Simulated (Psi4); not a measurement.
C$_{3}$H$_{7}$O, charge -1, singlet, geometry from GFN2-xTB (a gas-phase anion, which may not be bound at this level). Base run: PBE0/STO-3G (Psi4).

Here is a job for Psi4.
```
memory 2 GB

molecule mol {
-1 1
O     0.275249   -0.584207   -0.623035
C     0.094019    0.903338   -0.294032
C     1.024605   -1.203596    0.342290
C    -1.279346    1.022850    0.395882
H    -0.065096    1.311894   -1.335595
H     1.248775   -2.231603    0.010340
H     1.982234   -0.682047    0.532920
H     0.501825   -1.276230    1.317668
H    -2.141258    0.558954   -0.131568
H    -1.248100    0.571009    1.396632
H    -1.516041    2.086133    0.529044
}

set {
  basis sto-3g
  reference rks
}

energy('pbe0')
print_variables()
```

Each row names what was changed in the base input (with any setting that the change needs).

```
change                         ΔE vs base (eV)  <S^2>  SCF cycles
-----------------------------  ---------------  -----  ----------
base                                      0.00  0.000           8
reference = unrestricted                  0.00  0.000           8
charge = -1; multiplicity = 5            17.30  6.005          20
charge = 0; multiplicity = 4              3.99  3.756          10
charge = -2; multiplicity = 2              [?]    [?]          12
charge = 1; multiplicity = 1               [?]  0.000          11
charge = 0; multiplicity = 2             -3.96  0.752          10
charge = -1; multiplicity = 3             6.36  2.005          10
```

Problem. Fill in the missing entries.

Solution. 
- charge = -2; multiplicity = 2, ΔE vs base (eV): 19.43
- charge = -2; multiplicity = 2, <S^2>: 0.753
- charge = 1; multiplicity = 1, ΔE vs base (eV): 3.69

Open shells are given as the SCF converged; they aren't shown to be the lowest states, and a large step between rows can be another state.

All states are at the same geometry, so the differences are vertical. Another spin state of an ion may lie lower. Anions depend strongly on diffuse functions, and one that lies above the neutral species isn't bound at this level. A row whose <S^2> is well above S(S+1) is a mixture of spin states.
